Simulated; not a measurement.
System: C₂H, charge 1, singlet. A triplet may lie lower; no result for it is given here. C2H+ (parent SMILES [C]#C, singlet).
B3LYP-D3(BJ)/def2-TZVP minimum from the program:
```xyz
3

C      0.7620     0.1642     0.1293
C     -0.5009    -0.1573    -0.1417
H     -1.5667    -0.0413     0.0742
```
Charge +1, spin multiplicity 1.

Total energies in cc-pVQZ, 8 correlated electrons, 2 frozen orbitals. UHF or UKS for unpaired electrons; spin-orbit terms are left out. Correlated methods leave the cores frozen. No relativity. The T1 diagnostic of C2H+ (parent SMILES [C]#C, singlet) is 0.179 in CCSD, a sign of strong multireference character, so even CCSDT(Q) may be well off here. The restricted determinant of C2H+ (parent SMILES [C]#C, singlet) is unstable towards broken spin symmetry in at least one set run. The spin of C2H+ (parent SMILES [C]#C, singlet) was assumed. The determinant used is a saddle point of restricted HF, not its lowest solution: another lies lower in HF (-75.72792 Eh) but higher in CCSD(T) (-76.00428 Eh). All rows start from the saddle point.

```csv
method,program,energy (Eh),minus CCSDT(Q) (mEh)
HF,unnamed code,-75.72440,310.74
MP2,unnamed code,-75.95984,75.31
CCSD,unnamed code,-76.00483,30.31
CCSD(T),unnamed code,-76.03126,3.88
CCSDT(Q),unnamed code,-76.03514,0.00
```

Rough core times of the program's runs on a shared machine: CCSD(T) 50 s, CCSDT(Q) 10 min.
